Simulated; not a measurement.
Born–Oppenheimer molecular dynamics of C3H5ClO (10 atoms, charge 0, multiplicity 1). It starts at the highest image of a converged band. Of that band: Neighbouring images differ by up to 4.2 eV, so the band resolves the path poorly. A vibrational analysis at the climbing image gives one clearly imaginary mode, 3572i cm⁻¹: a first-order saddle point. Another band between the same ends, with other settings, climbed to 3.16 eV only, so this may not be the lowest route.

Theory: RKS PBE-D4/STO-3G.

| Property | Result |
| --- | --- |
| ensemble | NVE (velocity Verlet) |
| time step | 0.5 fs |
| steps asked | 180 |
| starting velocities drawn for | 300 K |
| seed | 9753 |

First frame:

```xyz
10
Properties=species:S:1:pos:R:3
C -0.459 -0.158 1.123
C 0.165 -0.358 -0.198
O 1.221 -1.215 -0.416
C 0.167 0.937 -0.987
Cl -1.519 1.377 -1.615
H -1.518 0.145 1.071
H -0.233 -0.892 1.913
H 1.239 -1.829 0.425
H 0.153 1.018 0.537
H 0.866 0.923 -1.850
```

(1) How far do the bonds stretch over the last three quarters of this one trajectory? (Pairs bonded in most of those frames.)

## Answers

(1) 
```
  bond  mean (Å)  spread (Å)  shortest  longest
 C1–C2     1.384       0.047      1.31     1.48
 C1–H6     1.107       0.014      1.08     1.13
 C1–H7     1.116       0.014      1.09     1.15
 C2–O3     1.425       0.039      1.36     1.50
 C2–C4     1.561       0.089      1.39     1.69
 O3–H8     1.043       0.032      0.99     1.09
C4–Cl5     1.894       0.086      1.70     2.01
C4–H10     1.129       0.032      1.07     1.18
```

Mean temperature of the second half: 2306 K. The conserved energy stayed within 4.1 meV per atom of its start (net change 1.8 meV per atom), so there is no drift, though single steps change it by up to 46 meV in the whole system, a sign of fast motions only just resolved. The kinetic energy rose, since the run started high on the potential surface and went downhill. A run of 0.09 ps of so small a system gives no equilibrium averages. The orbitals stay closed-shell, which can raise the energy where a bond breaks towards radicals; this wasn't checked here. Limits of this set-up: minimal basis.

The run took 8.3 min on 1 thread of Intel(R) Xeon(R) Platinum 8259CL CPU @ 2.50GHz (Skylake/Cascade Lake), with other jobs on the host, peak memory 0.1 GiB.
